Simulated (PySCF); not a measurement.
Bonds broken one at a time in the series allyl-X. All species are isolated molecules in the gas phase. One relaxed conformer stands for each flexible species; it need not be the lowest. Strings in code marks are SMILES.

These are PBE0-D4/def2-TZVP in PySCF values and carry that method's errors. 

```json
[
 {"species": "whole molecule (`C=CCC` (C–C–C–C torsion 120°))", "highest occupied spin orbital (eV)": "–"},
 {"species": "whole molecule (`C=CCO` (C–C–C–O torsion 123°, C–C–O–H torsion -56°))", "highest occupied spin orbital (eV)": "–"},
 {"species": "radical fragment (`[OH]`)", "highest occupied spin orbital (eV)": "-9.09"},
 {"species": "whole molecule (`C=CCOC` (C–C–C–O torsion -130°, C–C–O–C torsion -177°))", "highest occupied spin orbital (eV)": "–"},
 {"species": "radical fragment (`O(C)[CH2]`)", "highest occupied spin orbital (eV)": "[?]"},
 {"species": "radical fragment (`C(C[O])=C` (C–C–C–O torsion 0°))", "highest occupied spin orbital (eV)": "-7.67"},
 {"species": "radical fragment (`[CH2]N`)", "highest occupied spin orbital (eV)": "-4.38"},
 {"species": "radical fragment (`[SiH3]`)", "highest occupied spin orbital (eV)": "[?]"},
 {"species": "radical fragment (`[SH]`)", "highest occupied spin orbital (eV)": "-7.41"},
 {"species": "radical fragment (`C[S]`)", "highest occupied spin orbital (eV)": "-6.58"},
 {"species": "radical fragment (`[CH2][SeH]`)", "highest occupied spin orbital (eV)": "-5.32"},
 {"species": "radical fragment (`[C-]#[N+][CH2]`)", "highest occupied spin orbital (eV)": "-7.05"}
]
```

### Question
Fill in the missing entries.

### Answer

- radical fragment (`O(C)[CH2]`), highest occupied spin orbital (eV): -5.09
- radical fragment (`[SiH3]`), highest occupied spin orbital (eV): -6.40
